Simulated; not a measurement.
A nudged elastic band was laid between two geometries of BH$_{3}$OSi (6 atoms, charge 0, multiplicity 1).

Method: RKS B3LYP-D4/def2-SVP.

| Property | Result |
| --- | --- |
| movable images | 9 |
| climbing image | yes |
| spring | 5.0 eV/Å² |
| optimiser | quadratic models (default) |
| start path | IDPP |
| force threshold | 0.05 eV/Å |
| iteration limit | 60 |
| end points | relaxed |

Initial state:

```xyz
6
Properties=species:S:1:pos:R:3
B 0.258 -0.535 -0.855
Si -0.238 0.477 0.806
O -0.462 2.003 0.741
H -0.591 -0.986 -1.580
H 1.410 -0.647 -1.188
H -0.377 -0.311 2.076
```

Final state:

```xyz
6
Properties=species:S:1:pos:R:3
B 0.258 -0.536 -0.854
Si -0.238 0.481 0.804
O -0.457 2.007 0.743
H 1.410 -0.657 -1.184
H -0.592 -0.986 -1.580
H -0.381 -0.309 2.072
```

Task: Which bonds break or form, and what moves?

Result: No bond is made or broken. The dihedral H4–B1–Si2–O3 goes from -89 to 87°. The two ends are copies of one structure, up to a mirror image or an exchange of like atoms.

Task: Give the energies along the band, and the barrier.

Result: It converged. The highest image is number 5 of 0 to 10, 1.9 kcal/mol above the ends, which have the same energy within 2 meV. A vibrational analysis at the climbing image gives one clearly imaginary mode, 138i cm⁻¹: a first-order saddle point.

```csv
image,path coordinate (Å),energy (kcal/mol),dihedral H4–B1–Si2–O3 (°)
0,0.00,0.0,-89
1,0.36,0.2,-106
2,0.72,0.7,-124
3,1.09,1.3,-143
4,1.45,1.8,-162
5,1.81,1.9,180
6,2.18,1.8,161
7,2.54,1.3,141
8,2.91,0.7,123
9,3.27,0.2,104
10,3.64,0.0,87
```

Task: What is the geometry of the highest image?

Result: 
```xyz
6
Properties=species:S:1:pos:R:3:forces:R:3
B 0.331 -0.542 -0.856 -0.01 0.02 0.03
Si -0.291 0.505 0.770 0.00 -0.02 -0.02
O 0.123 1.967 1.052 0.01 0.01 0.00
H -0.021 -1.683 -1.017 0.01 -0.01 -0.02
H 1.054 -0.013 -1.657 0.00 0.00 0.00
H -1.198 -0.233 1.707 0.00 0.01 0.01
```

Task: What are the harmonic wavenumbers there?

Result: 138i, 226, 470, 588, 650, 876, 877, 1143, 1181, 2178, 2591, 2704 cm⁻¹.

The band took 5 iterations and about 70 core-seconds.

The run took 71 s on 1 thread of Arm Neoverse V2, with other jobs on the host, peak memory 0.22 GiB.
